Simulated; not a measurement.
The input, for the program:

```yaml
crystal:
  periodic: [false, false, false]
  atoms:
    - {symbol: N, position_ang: [0.000000, 0.000000, 0.000000]}
    - {symbol: H, position_ang: [1.024021, 0.013755, -0.000070]}
    - {symbol: H, position_ang: [-0.523923, 0.879946, -0.002762]}
    - {symbol: H, position_ang: [-0.500098, -0.893701, 0.002832]}
basis:
  gaussian: {orbitals: cc-pVDZ}
total_charge: 1
magnetization: {spin_polarized: false, initial_magnetization: 3}
correlation: {method: fic_mrcisd_q, electrons: outside_noble_gas, active_space: {window: {electrons: 7, orbitals: 7}}}
```

```sh
$ dft run in.yaml --threads 1 --pin off --events-out ev --progress --plain --max-ram 2176MiB
```

Output:

```
265 factors; integrals over basis functions are off by at most 1.5e-3 eV
mean field evaluation 1: about -1505.3557 eV, gradient 1.2e1 eV
mean field evaluation 2: about -1505.3547 eV, gradient 1.2e1 eV
mean field evaluation 4: about -1505.9279 eV, gradient 1.3e0 eV
mean field evaluation 8: about -1505.9529 eV, gradient 2.1e-3 eV
mean field evaluation 16: about -1505.9529 eV, gradient 3.6e-5 eV
mean field evaluation 32: about -1505.3557 eV, gradient 1.2e1 eV
mean field evaluation 64: about -1506.1906 eV, gradient 1.3e0 eV
mean field -1506.28553029 eV, -55.3549722410 hartree, gradient 2.4e-6 eV, S^2 3.750000; 5 other end points of the search recorded, 0 dependent functions left out
reference -1506.28553029 eV, -55.3549722410 hartree; 6, 3 occupied and 23, 26 virtual orbitals, 265 factors
state -1507.45826299 eV, -55.3980693728 hartree
contracted CI cycle   1: correlation 0.00000000 eV, 0.0000000000 hartree, residual 1.61e1 eV
contracted CI cycle   2: correlation -2.66834808 eV, -0.0980599834 hartree, residual 2.74e0 eV
contracted CI cycle   3: correlation -2.74203327 eV, -0.1007678642 hartree, residual 4.72e-1 eV
contracted CI cycle   4: correlation -2.74466024 eV, -0.1008644034 hartree, residual 1.07e-1 eV
contracted CI cycle   5: correlation -2.74479900 eV, -0.1008695029 hartree, residual 2.46e-2 eV
contracted CI cycle   6: correlation -2.74480648 eV, -0.1008697775 hartree, residual 5.41e-3 eV
contracted CI cycle   7: correlation -2.74480680 eV, -0.1008697895 hartree, residual 1.09e-3 eV
contracted CI cycle   8: correlation -2.74480682 eV, -0.1008697900 hartree, residual 2.17e-4 eV
state -1507.45826299 eV, -55.3980693728 hartree; corrected -1510.29935591 eV, -55.5024776121 hartree
state -1507.40761694 eV, -55.3962081650 hartree
contracted CI cycle   1: correlation 0.00000000 eV, 0.0000000000 hartree, residual 1.67e1 eV
contracted CI cycle   2: correlation -2.83574816 eV, -0.1042118228 hartree, residual 2.73e0 eV
contracted CI cycle   3: correlation -2.90799246 eV, -0.1068667517 hartree, residual 4.55e-1 eV
contracted CI cycle   4: correlation -2.91031796 eV, -0.1069522124 hartree, residual 9.20e-2 eV
contracted CI cycle   5: correlation -2.91041499 eV, -0.1069557782 hartree, residual 1.92e-2 eV
contracted CI cycle   6: correlation -2.91041967 eV, -0.1069559501 hartree, residual 4.40e-3 eV
contracted CI cycle   7: correlation -2.91041990 eV, -0.1069559586 hartree, residual 9.55e-4 eV
state -1507.40761694 eV, -55.3962081650 hartree; corrected -1510.42308315 eV, -55.5070245043 hartree
state -1507.40761694 eV, -55.3962081650 hartree; corrected -1510.42308315 eV, -55.5070245043 hartree
the orbitals are reached from a further start. From the first start the search ends at -1507.45822456 eV, -55.3980679606 hartree
WARN: the results are in doubt because another end's mean lies 0.051 eV lower, and its corrected mean 0.124 eV higher
Total energy: -1510.42308315 eV, -55.5070245043 hartree
In doubt: another end's mean lies 0.051 eV lower, and its corrected mean 0.124 eV higher
```

Natural occupations: 1.9839 1.9182 1.0671 1.0000 0.9317 0.0787 0.0204.

Ran on 1 thread of AMD EPYC 9R45, shared host: 1.2 s wall, 0.14 GiB peak host memory.
